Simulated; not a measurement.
Basis-set extrapolation for C2H2FNO, SMILES `N#COCF` (PBE0-D4/def2-TZVP geometry, frozen core, the Gaussian-basis code of the program). Multiplicity 1, RHF reference.

```json
{"": "HF", "def2-TZVPP": "-305.736187", "def2-QZVPP": "-305.749253"}
{"": "MP2 correlation", "def2-TZVPP": "-0.978687", "def2-QZVPP": "-1.054663"}
{"": "CCSD(T) correlation", "def2-TZVPP": "-1.028626", "def2-QZVPP": "-1.099718"}
```

Energies in hartree. Use E(X) = E(∞) + A·exp(−7.88·√X) for Hartree–Fock and E(X) = E(∞) + B·X^(−2.97) for correlation, with X = 3 and 4.

Problem. What is the CCSD(T) energy at the basis-set limit?

Solution. HF limit: -305.749253 + (-0.013066) × 0.13774 = -305.75105. Correlation limit: -1.099718 + (-0.071092) × 0.74074 = -1.15238. Total: -306.90343 hartree, 363.9 kJ/mol below CCSD(T)/def2-TZVPP.

Wall times of runs on this molecule (7 atoms): PBE0-D4/def2-TZVPP single point, 1.8 s; PBE0-D4/def2-TZVP relaxation, 23 s. They ran on 2 threads of AMD EPYC 7R13. The hosts were shared, so the times are rough. The program was a development build.
